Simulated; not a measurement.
Input file for the program: R-CCSD(T)/aug-cc-pV(Q+d)Z on COS (SMILES O=C=S). Files ending in .json are basis or fitting sets from the Basis Set Exchange.

Input:
```yaml
crystal:
  periodic: [false, false, false]
  atoms:
    - {symbol: O, position_ang: [1.42888886, 0.60524587, 0.11109722]}
    - {symbol: C, position_ang: [0.38896886, 0.17318790, -0.14694875]}
    - {symbol: S, position_ang: [-1.01719678, -0.41113910, -0.49456255]}
basis:
  gaussian:
    orbitals: aug-cc-pV_Q+d_Z.json
magnetization: {spin_polarized: false}
correlation: {method: ccsd_t, electrons: outside_noble_gas}
scf: {lower_state_search: off}
```

### Question
Predict the final total energy.

### Answer
-510.9766 hartree (reference determinant -510.3541, T1 diagnostic 0.019).

### Question
How many basis functions does it have, and what does it roughly cost on one machine?

### Answer
249 functions; roughly 3 core-minutes.
